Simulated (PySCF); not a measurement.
# Spin-orbit coupling and the first ionisation energy along group 16

Two-component X2C-1e calculated with PySCF 2.14: MP2 on generalised Hartree-Fock spinors (GMP2), with spin-orbit coupling off and on (screened by Boettger's factors); no Breit or QED terms. Values in eV; the references (NIST) lie between the lowest levels. Elements whose determinants are no pure J levels are left out.

```csv
element,configurations,spin-free,with spin-orbit,shift,reference
"O (x2c-QZVPPall-2c, 1s2 frozen)",[He] 2s2 2p4 → [He] 2s2 2p3,13.391,13.401,0.010,13.618
"S (x2c-QZVPPall-2c, [Ne] frozen)",[Ne] 3s2 3p4 → [Ne] 3s2 3p3,10.083,10.109,0.026,10.360
"Se (x2c-QZVPPall-2c, [Ne] frozen)",[Ar] 3d10 4s2 4p4 → [Ar] 3d10 4s2 4p3,9.410,9.527,0.117,9.752
"Po (x2c-QZVPPall-2c, [Kr] 4d10 4f14 frozen)",[Xe] 4f14 5d10 6s2 6p4 → [Xe] 4f14 5d10 6s2 6p3,8.138,8.364,0.226,8.418
```

Problem. Estimate the missing row, Te (x2c-QZVPPall-2c, [Ar] 3d10 frozen).

Solution. The calculation gives spin-free 8.549; with spin-orbit 8.779; shift 0.229. The reference value is 9.010.

The largest shift is at Te, 0.229 eV, where spin-orbit coupling lowers the species with more electrons by more than the one with fewer (starting occupations 5p1/2^2 5p3/2^2 and 5p1/2^2 5p3/2^1).

What remains against the references is mostly the basis and correlation beyond MP2.
